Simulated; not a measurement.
# BSCl: up Jacob's ladder to CCSD(T)

One table from this session's results is given with a row withheld; the runs are named, their logs left out.

The runs use an electronic-structure code, Gaussian basis; functionals in def2-TZVPP, the program's frozen cores in correlated methods.

Levels to be run: LDA (SPW92), PBE-D4, revPBE-D4, BLYP-D4, r2SCAN-D4, B97M-V, PBE0-D4, B3LYP-D4, r2SCANh-D4, r2SCAN0-D4, HSE06-D4, BHLYP-D4, CAM-B3LYP-D4, LC-ωPBE, ωB97X-V, ωB97M-V, B2PLYP, PBE-QIDH; CCSD(T)/def2-SVP; CCSD(T)/def2-TZVPP; CCSD(T)/def2-QZVPP; extrapolation to the limit; RPA on PBE.

**The relaxed structure**

An earlier PBE0-D4 in a triple-zeta def2 set relaxation fixed the geometry.

SMILES `S=BCl`, 3 atoms, charge 0, spin multiplicity 1.

Atoms are counted from 1 here; the program's logs count them from 0.

Bond lengths: S1–B2 1.606 Å, B2–Cl3 1.677 Å. Angles: S1–B2–Cl3 180.0°.

Set-up of the first run:

Contents of in.yaml:

```yaml
crystal:
  periodic: [false, false, false]
  atoms:
    - {symbol: S, position_ang: [-1.049205, 1.165341, -0.443974]}
    - {symbol: B, position_ang: [-0.015259, 0.016922, -0.006463]}
    - {symbol: Cl, position_ang: [1.064463, -1.182273, 0.450427]}
basis:
  gaussian: {orbitals: def2-TZVPP}
hamiltonian: {xc: lda}
output: {orbitals: {seedname: orbitals}}
```

On the command line:

```console
$ dft run in.yaml --threads 2 --pin off --events-out ev --progress --plain --max-ram 32768MiB --backend cpu
```

Steps of the session up to this table: LDA; PBE-D4 (GGA); revPBE-D4 (GGA); BLYP-D4 (GGA); r2SCAN-D4 (meta-GGA); B97M-V (meta-GGA); PBE0-D4 (hybrid); B3LYP-D4 (hybrid); r2SCANh-D4 (hybrid); r2SCAN0-D4 (hybrid); HSE06-D4 (hybrid); BHLYP-D4 (hybrid); CAM-B3LYP-D4 (range-separated); LC-ωPBE (range-separated); ωB97X-V (range-separated); ωB97M-V (range-separated); B2PLYP (double hybrid); PBE-QIDH (double hybrid).

One of the session's tables, all rows but one given; the rest of the session is left out.

| functional | HOMO (eV) | gap (eV) |
| --- | --- | --- |
| LDA (SPW92) | ? | ? |
| PBE-D4 | -7.08 | 5.25 |
| revPBE-D4 | -7.03 | 5.28 |
| BLYP-D4 | -6.88 | 5.22 |
| r2SCAN-D4 | -7.35 | 5.76 |
| B97M-V | -7.35 | 5.90 |
| PBE0-D4 | -8.24 | 7.32 |
| B3LYP-D4 | -7.97 | 6.87 |
| r2SCANh-D4 | -7.78 | 6.51 |
| r2SCAN0-D4 | -8.42 | 7.64 |
| HSE06-D4 | -7.85 | 6.54 |
| BHLYP-D4 | -9.20 | 9.35 |
| CAM-B3LYP-D4 | -9.49 | 9.73 |
| LC-ωPBE | -10.90 | 12.22 |
| ωB97X-V | -10.51 | 11.80 |
| ωB97M-V | -10.33 | 11.53 |

Q: Estimate the row for LDA (SPW92) from the others.

As computed: HOMO (eV): -7.23; gap (eV): 5.19. In the column «HOMO (eV)» it lies between B97M-V (-7.35) and PBE-D4 (-7.08).

To keep in mind: The gap between the best rungs is small, so their order is not settled.

Time and hardware: 22 of the runs behind this (inputs of 3 atoms) needed 0.76 to 23 s of wall time each (median 2.9 s), on 2 threads of AMD EPYC 7R13, plus one NVIDIA H100 GPU for one of the runs. Of these: CCSD(T)/def2-SVP single point, 0.87 s on 2 threads; PBE-D4/def2-TZVPP single point, 1.5 s on 2 threads; BHLYP-D4/def2-TZVPP single point, 2.3 s on 2 threads; LC-wPBE/def2-TZVPP single point, 3.8 s on 2 threads; wB97M-V/def2-TZVPP single point, 6 s on 2 threads; CCSD(T)/def2-QZVPP single point, 23 s on one NVIDIA H100 GPU, with 2 threads. The times give a sense of scale, and aren't a controlled comparison. The hosts and some GPUs were shared, so the times are rough. The program was a development build.
